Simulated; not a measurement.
Two structures of C2H4F2, singlet, reached by relaxing down either side of one saddle point (PBE0-D4/def2-TZVP). Energies are electronic, without zero-point energy. Program: an electronic-structure code. Basis: def2-TZVPP and def2-QZVPP. Cores are frozen in the correlated methods. Extrapolation: Hartree–Fock as exp(−7.88 √X), correlation as X^−2.97. First:

```xyz
8
angstrom
C -0.8429 -2.1273 0.0102
F -1.9303 -1.5393 0.3991
F -0.8353 -1.9883 -1.2783
H 0.9550 0.1483 0.5856
C 0.7212 1.1303 0.1737
H 1.5371 1.4548 -0.4713
H 0.5949 1.8426 0.9883
H -0.1998 1.0790 -0.4071
```

Second:

| atom | x (Å) | y (Å) | z (Å) |
| --- | --- | --- | --- |
| C1 | -0.1277 | -0.6953 | 0.0997 |
| F2 | -1.3518 | -0.8339 | 0.6772 |
| F3 | -0.1896 | -1.3045 | -1.1152 |
| H4 | 0.5892 | -1.2534 | 0.7111 |
| C5 | 0.2085 | 0.7546 | -0.0629 |
| H6 | 1.1825 | 0.8573 | -0.5425 |
| H7 | 0.2394 | 1.2394 | 0.9135 |
| H8 | -0.5505 | 1.2360 | -0.6809 |

(1) Which bonds change from the first to the second?

(2) Give the saddle point's structure and its height above each. (Judge from chemistry; the value comes from the calculation.)

The T1 diagnostic stays at or below 0.016. The restricted Hartree–Fock reference is unstable towards an unrestricted one at one or more of these structures. The start structure is not quite a true minimum (one mode of 42i cm⁻¹).

## Answers

(1) CF₂ + CH₄ → C₂H₄F₂ (CC(F)F); bonds formed: C1–H4, C1–C5; bonds broken: H4–C5.

(2) By the calculation: 1.567 eV above the first and 4.154 eV above the second (CCSD(T) at an estimated basis limit (MP2 extrapolated from triple and quadruple zeta, plus CCSD(T) − MP2 in triple zeta)).
| atom | x (Å) | y (Å) | z (Å) |
| --- | --- | --- | --- |
| C1 | -0.2902 | -1.1862 | 0.1250 |
| F2 | -1.5059 | -0.9301 | 0.5789 |
| F3 | -0.3614 | -1.3951 | -1.1792 |
| H4 | 0.5872 | -0.5599 | 0.5302 |
| C5 | 0.3778 | 0.8088 | 0.0320 |
| H6 | 1.3234 | 0.9132 | -0.4967 |
| H7 | 0.3510 | 1.3093 | 0.9982 |
| H8 | -0.4819 | 1.0401 | -0.5884 |

For scale, one of the runs: CCSD(T)/def2-TZVPP, 180 basis functions, launched by `dft run in.yaml --threads 2 --pin off --events-out ev --progress --plain --max-ram 4352MiB`. Time: 71 s of wall clock on 2 CPU threads; the host was shared. Peak host memory: 1.9 GiB.
